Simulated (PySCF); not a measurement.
Input for PySCF: U-B3LYP/6-31G* on SiH4 (SMILES [SiH4]), a point of a bond scan (R = 1.628 Å).

```python
from pyscf import gto, scf, dft, mp
from pyscf.data.elements import chemcore

mol = gto.M(
    atom='''
    Si    0.00000000   -0.00000000   -0.00000000
    H    -0.20200480   -1.26098377   -1.01019182
    H    -0.73864197    1.17247397   -0.52050995
    H     1.44017280    0.32787109    0.09808491
    H    -0.51789009   -0.35399618    1.34078124
    ''',
    basis='6-31g*',
    cart=True,
    charge=0, spin=0, verbose=3, max_memory=1800)
mf = dft.UKS(mol, xc='b3lyp')
mf.conv_tol = 1e-8
mf.max_cycle = 100
mf.init_guess_breaksym = True
mf.kernel()
if not mf.converged:
    mf = mf.newton().run(mf.mo_coeff, mf.mo_occ)
for _ in range(4):
    mo, _, stable, _ = mf.stability(return_status=True)
    if stable:
        break
    mf.kernel(mf.make_rdm1(mo, mf.mo_occ))
```

Predict the final total energy.

-291.8781 hartree.
